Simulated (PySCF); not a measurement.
Job file and geometry (Å, from GFN2-xTB) of an NMR shielding run on 2-Chlorothiophene (SMILES Clc1cccs1), GIAO PBE0/pcSseg-1 NMR shielding, non-relativistic, gas phase in PySCF; density fitting, a coarse starting grid and PySCF grid level 2 are the driver's defaults:

```
$ OMP_NUM_THREADS=1 python probes_run.py task.json out

{"job": {"kind": "nmr", "xc": "PBE0", "basis": "pcSseg-1"}, "charge": 0, "multiplicity": 1}
Cl     2.937629     0.414019     0.207393
C      1.235291     0.308153     0.093420
C      0.493625    -0.825070    -0.023557
C     -0.890639    -0.547349    -0.092398
C     -1.167696     0.777863    -0.027981
S      0.253574     1.737049     0.120306
H      0.916828    -1.811347    -0.058004
H     -1.642178    -1.309529    -0.186711
H     -2.122872     1.262206    -0.057648
```

Task: Write the output of this run.

Result: 
```
coarse grid: 9456 points
cycle   1  E = -1012.0005883223  dE =  1.147e+00  |g| = 3.554e-01  |ddm| = 3.263e+00
cycle   2  E = -1011.9498872239  dE =  5.070e-02  |g| = 5.653e-01  |ddm| = 7.897e-01
cycle   3  E = -1012.0315534350  dE = -8.167e-02  |g| = 7.537e-02  |ddm| = 5.893e-01
cycle   4  E = -1012.0330654016  dE = -1.512e-03  |g| = 2.739e-02  |ddm| = 1.173e-01
cycle   5  E = -1012.0331978224  dE = -1.324e-04  |g| = 1.517e-02  |ddm| = 4.320e-02
cycle   6  E = -1012.0332627308  dE = -6.491e-05  |g| = 2.072e-03  |ddm| = 1.883e-02
cycle   7  E = -1012.0332635815  dE = -8.506e-07  |g| = 7.302e-04  |ddm| = 2.489e-03
final grid: 84440 points
cycle   8  E = -1012.0709882858  dE = -1.986e-05  |g| = 8.759e-03  |ddm| = 2.991e-02
cycle   9  E = -1012.0709631577  dE =  2.513e-05  |g| = 1.279e-02  |ddm| = 2.206e-02
cycle  10  E = -1012.0710068028  dE = -4.365e-05  |g| = 1.264e-03  |ddm| = 1.534e-02
cycle  11  E = -1012.0710071696  dE = -3.668e-07  |g| = 4.878e-04  |ddm| = 1.906e-03
cycle  12  E = -1012.0710072293  dE = -5.965e-08  |g| = 7.345e-05  |ddm| = 4.506e-04
cycle  13  E = -1012.0710072304  dE = -1.163e-09  |g| = 2.986e-05  |ddm| = 1.175e-04
cycle  14  E = -1012.0710072306  dE = -2.128e-10  |g| = 1.316e-05  |ddm| = 4.292e-05
converged SCF energy = -1012.0710072306

GIAO shielding tensors (ppm)
atom      isotropic    diamagn.    paramagn.     s11        s22        s33       span
  0 Cl     753.084    1145.149    -392.065    515.196    754.877    989.178    473.983
  1 C       39.407     258.843    -219.436    -41.728     66.132     93.817    135.545
  2 C       55.638     249.637    -193.999    -23.753     49.321    141.348    165.102
  3 C       56.477     251.574    -195.097    -25.786     42.252    152.966    178.752
  4 C       54.532     258.162    -203.630    -32.156     55.524    140.228    172.385
  5 S      255.339    1054.845    -799.507     91.593    299.030    375.393    283.800
  6 H       24.680      30.476      -5.796     21.309     23.933     28.798      7.489
  7 H       24.672      30.241      -5.569     21.710     24.684     27.621      5.910
  8 H       24.755      30.291      -5.535     21.886     24.588     27.792      5.905
```

Task: Turn these shieldings into chemical shifts. References, each an isolated molecule treated in the same way: HCl for 35Cl (σ = 949.78 ppm); 13C (σ = 186.93 ppm) and 1H (σ = 31.72 ppm) against TMS; CS2 for 33S (σ = 503.73 ppm).

Result: Averaging equivalent atoms: Cl 0: 197; C 1: 147.5; C 4: 132.4; C 2: 131.3; C 3: 130.4; S 5: 248; H 7: 7.05; H 6: 7.04; H 8: 6.96 ppm. 

Size and cost of the density-fitted run: 131 basis functions, about 11 core-seconds.
